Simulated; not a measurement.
Input file:

```yaml
crystal:
  periodic: [false, false, false]
  atoms:
    - {symbol: Ge, position_ang: [0.000000, 0.000000, 0.000000]}
    - {symbol: C, position_ang: [0.000000, 0.000000, 1.912799]}
basis:
  gaussian: {orbitals: "6-31G*"}
magnetization: {spin_polarized: false}
correlation: {method: bccd_t, electrons: all}
```

```sh
$ dft run in.yaml --threads 1 --pin off --events-out ev --progress --plain --max-ram 2393MiB
```

Output:

```
452 factors; integrals over basis functions are off by at most 6.5e-4 eV
mean field evaluation 1: about -57487.5518 eV, gradient 1.3e1 eV
mean field evaluation 2: about -57487.5668 eV, gradient 1.3e1 eV
mean field evaluation 4: about -57488.2925 eV, gradient 2.1e0 eV
mean field evaluation 8: about -57488.3557 eV, gradient 2.2e-1 eV
mean field evaluation 16: about -57488.3563 eV, gradient 6.5e-4 eV
mean field evaluation 32: about -57488.3370 eV, gradient 1.0e0 eV
mean field evaluation 64: about -57488.3317 eV, gradient 1.0e0 eV
mean field evaluation 96: about -57488.3563 eV, gradient 3.2e-4 eV
mean field evaluation 128: about -57486.0036 eV, gradient 9.7e0 eV
mean field evaluation 160: about -57466.1192 eV, gradient 3.7e1 eV
mean field evaluation 192: about -57488.3563 eV, gradient 2.8e-2 eV
mean field evaluation 224: about -57489.7798 eV, gradient 5.4e0 eV
mean field evaluation 256: about -57489.8952 eV, gradient 8.3e-1 eV
mean field -57489.90640440 eV, -2112.7150923036 hartree, gradient 2.2e-6 eV, S^2 0.000000; 11 other end points of the search recorded, 0 dependent functions left out; unrestricted orbitals would lower it
determinant -57489.90640440 eV, -2112.7150923036 hartree, with singles and doubles -57501.11384611 eV, -2113.1269581896 hartree
determinant -57488.35626591 eV, -2112.6581257646 hartree, with singles and doubles -57500.92129391 eV, -2113.1198820269 hartree
determinant -57489.90640440 eV, -2112.7150923036 hartree, with singles and doubles -57501.11670357 eV, -2113.1270631996 hartree
determinant -57488.35626591 eV, -2112.6581257646 hartree, with singles and doubles -57500.91394395 eV, -2113.1196119207 hartree
mean field evaluation 288: about -57489.9064 eV, gradient 1.8e-6 eV
unrestricted determinant -57491.29526119 eV, -2112.7661318493 hartree, S^2 1.7150
reference -57488.35626591 eV, -2112.6581257646 hartree; 19, 19 occupied and 31, 31 virtual orbitals, 452 factors
second order -12.89791551 eV of doubles, -0.00000000 eV of singles
cycle   1  -12.31106093 eV  change    2.5e-1 eV  update   3.5e-2
cycle   2  -12.41835342 eV  change   -1.1e-1 eV  update   2.2e-2
cycle   3  -12.42902709 eV  change   -1.1e-2 eV  update   6.1e-3
cycle   4  -12.42321039 eV  change    5.8e-3 eV  update   2.3e-3
cycle   5  -12.42283890 eV  change    3.7e-4 eV  update   1.3e-3
cycle   6  -12.42423850 eV  change   -1.4e-3 eV  update   7.6e-4
cycle   7  -12.42514027 eV  change   -9.0e-4 eV  update   3.8e-4
cycle   8  -12.42474199 eV  change    4.0e-4 eV  update   2.0e-4
cycle   9  -12.42433073 eV  change    4.1e-4 eV  update   1.1e-4
cycle  10  -12.42408988 eV  change    2.4e-4 eV  update   5.2e-5
cycle  11  -12.42409243 eV  change   -2.6e-6 eV  update   2.3e-5
cycle  12  -12.42407803 eV  change    1.4e-5 eV  update   1.1e-5
perturbative correction -0.90790039 eV, -0.0333647241 hartree
WARN: the results are in doubt because among natural orbitals full CI differs from the method by -0.118 eV
Total energy: -57501.68824433 eV, -2113.1480669348 hartree
In doubt: among natural orbitals full CI differs from the method by -0.118 eV
```

Ran on 1 thread of Arm Neoverse V1, shared host: 9 s wall, 0.14 GiB peak host memory.
